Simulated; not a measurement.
# Relaxing HfTi₃

The calculation used DFT PBE, scalar-relativistic, plane waves, PAW. Cutoff 420 eV, Γ-centred k mesh, Gaussian smearing, no spin polarisation in the final step.

The start puts HfTi₃ on the Li3N structure type (P6/mmm, No. 191), with Hf in place of N, Ti in place of Li, at a guessed volume.

```yaml
crystal:
  lattice:
    - [4.36561, 0.00000, 0.00000]
    - [-2.18281, 3.78073, 0.00000]
    - [0.00000, 0.00000, 4.60745]
  atoms:
    - { symbol: Hf, position: [0.00000, 0.00000, 0.00000] }
    - { symbol: Ti, position: [0.00000, 0.00000, 0.50000] }
    - { symbol: Ti, position: [0.33333, 0.66667, 0.00000] }
    - { symbol: Ti, position: [0.66667, 0.33333, 0.00000] }
```

Cell and atoms relax at zero pressure; the relaxation can't lower the symmetry of the start. After a coarse first stage the cell is made exact in the group found at 0.06 Å.

The zero of energy is the elements' standard structures at the same level; no fitted shifts are applied.

**Question.** Describe the relaxed structure.

**Answer.** It keeps P6/mmm (No. 191). The result has the Li3N structure. Conventional cell: a = 4.782 Å, c = 4.947 Å. Around Hf lie 2 Ti at 2.47 Å and 6 Ti at 2.76 Å; Ti on Wyckoff site b (1 atom of the primitive cell) has 2 Hf at 2.47 Å; around Ti on Wyckoff site c (2 atoms of the primitive cell) lie 3 Hf at 2.76 Å and 3 Ti at 2.76 Å.

Space group P6/mmm (No. 191). a = 4.782 Å, b = 4.782 Å, c = 4.947 Å, α = 90.00°, β = 90.00°, γ = 120.00°
| atom | site | symmetry | x | y | z |
| --- | --- | --- | --- | --- | --- |
| Hf | 1a | 6/mmm | 0.0000 | 0.0000 | 0.0000 |
| Ti | 1b | 6/mmm | 0.0000 | 0.0000 | 0.5000 |
| Ti | 2c | -6m2 | 0.3333 | 0.6667 | 0.0000 |

**Question.** What are its volume, energy, density and gap?

**Answer.** The volume per atom is 24.49 Å³ and the density is 5.46 g/cm³. The energy over the elements is 1.21 eV/atom and the gap on the 12×12×10 mesh is 0 eV (a metal).

The final run used a 12×12×10 mesh on its 4-atom cell and 0.10 eV smearing. For metals, differences of a few meV/atom aren't resolved. Spin–orbit coupling is left out. Symmetry constrained the relaxation, so the result can be a saddle point. The steps took of the order of 2.5 core-minutes in all.